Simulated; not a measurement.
# Hydrogen shift through a shuttle

Start structure (CH$_{3}$FO$_{2}$S, closed shell), relaxed at PBE0-D4/def2-TZVP:

```json
{"atom": "H1", "x (Å)": "0.0316", "y (Å)": "0.5025", "z (Å)": "1.1121"}
{"atom": "O2", "x (Å)": "-0.5228", "y (Å)": "-0.2458", "z (Å)": "0.7790"}
{"atom": "C3", "x (Å)": "-0.2523", "y (Å)": "-0.4792", "z (Å)": "-0.4814"}
{"atom": "O4", "x (Å)": "-0.9667", "y (Å)": "-1.4689", "z (Å)": "-0.9713"}
{"atom": "S5", "x (Å)": "0.8421", "y (Å)": "0.3268", "z (Å)": "-1.4191"}
{"atom": "H6", "x (Å)": "1.2671", "y (Å)": "1.4583", "z (Å)": "0.1627"}
{"atom": "F7", "x (Å)": "1.1472", "y (Å)": "1.7184", "z (Å)": "1.0931"}
{"atom": "H8", "x (Å)": "-1.5463", "y (Å)": "-1.8119", "z (Å)": "-0.2752"}
```

The step: CH₂O₂S ([OH][C]([OH])[S]) + HF → CH₂O₂S ([O][C]([OH])[SH]) + HF; bonds formed: H1–F7, S5–H6; bonds broken: H1–O2, H6–F7. Basis: def2-TZVPP and def2-QZVPP; cores frozen in the correlated methods. Extrapolation: Hartree–Fock as exp(−7.88 √X), correlation as X^−2.97. Energies below are by CCSD(T) at an estimated basis limit (MP2 extrapolated from triple and quadruple zeta, plus CCSD(T) − MP2 in triple zeta).

Q: What are the electronic barrier and the energy of the step, from the start structure to the end structure? (An estimate is asked for; the value comes from the calculation.)

A: Computed: Barrier 0.405 eV; step energy -0.265 eV (downhill); reverse barrier, their difference, 0.670 eV. Barrier and step energy count from the start structure, the reverse barrier from the end structure.

The saddle point: One imaginary mode of 1206i cm⁻¹.
```csv
pair,start (Å),saddle (Å),end (Å)
H1–F7,1.65,1.21,0.95
S5–H6,1.99,1.56,1.35
H1–O2,0.99,1.14,1.63
H6–F7,0.97,1.24,2.10
```

Zero-point energy (harmonic, PBE0-D4): ZPE is 1.350 eV at the start and 1.198 eV at the saddle, so the barrier goes from 0.405 to 0.253 eV.

First-order rate constant out of the start structure at 498 K by transition-state theory, with harmonic vibrational free energies alone and no tunnelling: ΔA‡ = 0.312 eV, so k = (kB T/h) exp(−ΔA‡/kB T) ≈ 10^10 s⁻¹ (an order of magnitude at best: rotation, the number of equivalent paths and anharmonicity are left out).

No T1 diagnostic of these runs exceeds 0.016.

Labels in which every atom is bracketed show which atoms are joined, not bond orders.

For scale, one of the runs: CCSD(T)/def2-TZVPP, 208 basis functions, launched by `dft run in.yaml --threads 4 --pin off --events-out ev --progress --plain --max-ram 9574MiB`. The run took 91 s on 4 CPU threads of an Arm Neoverse V1 (shared host), with 3 GiB of host memory at its peak.
